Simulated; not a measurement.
A nudged elastic band was laid between two geometries of C₂H₈Si (11 atoms, charge 0, multiplicity 1).

Level of theory: UKS PBE-D4/def2-SVP.

| Property | Result |
| --- | --- |
| movable images | 5 |
| climbing image | yes |
| spring | 5.0 eV/Å² |
| optimiser | quadratic models (default) |
| start path | through a guess of the saddle point |
| force threshold | 0.05 eV/Å |
| iteration limit | 60 |
| end points | relaxed |

Image 0:

```xyz
11
Properties=species:S:1:pos:R:3
Si -0.719 -0.115 -0.112
C 0.580 -1.487 -0.024
H -1.420 -0.167 -1.447
H -1.763 -0.340 0.955
C 0.066 1.590 0.124
H 0.117 -2.486 -0.155
H 1.346 -1.361 -0.817
H 1.100 -1.480 0.956
H 0.825 1.789 -0.659
H -0.698 2.392 0.069
H 0.566 1.665 1.111
```

Image 6:

```xyz
11
Properties=species:S:1:pos:R:3
Si -1.367 0.558 -0.510
C 0.547 -1.710 -0.301
H -0.179 -1.121 -0.935
H -1.742 -0.048 0.865
C -0.061 1.781 0.191
H 0.000 -2.553 0.157
H 1.322 -2.074 -1.001
H 1.003 -1.075 0.479
H 0.567 2.248 -0.594
H -0.676 2.598 0.643
H 0.585 1.396 1.007
```

**Question.** Which bonds break or form, and what moves?

**Answer.** Bonds broken: Si1–C2, Si1–H3. Bonds formed: C2–H3. C2H8Si becomes CH4 + CH4Si.

**Question.** Give the energies along the band, and the barrier.

**Answer.** It converged. The highest image is number 4 of 0 to 6, 276.7 kJ/mol above the first end and 65.8 kJ/mol above the last; the last end lies 210.9 kJ/mol above the first. Neighbouring images differ by up to 1.4 eV, so the band resolves the path poorly. A vibrational analysis at the climbing image gives one clearly imaginary mode, 1116i cm⁻¹: a first-order saddle point. The orbitals stay closed-shell, which can raise the energy where a bond breaks towards radicals; this wasn't checked here.

```csv
image,path coordinate (Å),energy (kJ/mol),Si1–C2 (Å),Si1–H3 (Å),C2–H3 (Å)
0,0.00,0.0,1.89,1.51,2.79
1,0.52,2.0,1.89,1.51,2.76
2,1.03,35.6,1.88,1.49,2.42
3,1.55,168.0,2.00,1.46,1.95
4,2.06,276.7,2.30,1.54,1.53
5,2.79,213.6,2.78,1.96,1.14
6,3.52,210.9,2.97,2.10,1.13
```

**Question.** What is the geometry of the highest image?

**Answer.** 
```xyz
11
Properties=species:S:1:pos:R:3
Si -1.169 0.201 -0.291
C 0.470 -1.411 -0.189
H -0.548 -0.876 -1.201
H -1.728 -0.436 0.961
C 0.020 1.616 0.190
H 0.009 -2.357 0.143
H 1.138 -1.580 -1.056
H 1.041 -0.926 0.624
H 0.755 1.787 -0.623
H -0.557 2.556 0.308
H 0.570 1.426 1.134
```

Time of the run: 79 s on 2 threads of Intel(R) Xeon(R) Platinum 8488C (Sapphire Rapids), on a shared host, peak memory 0.16 GiB.
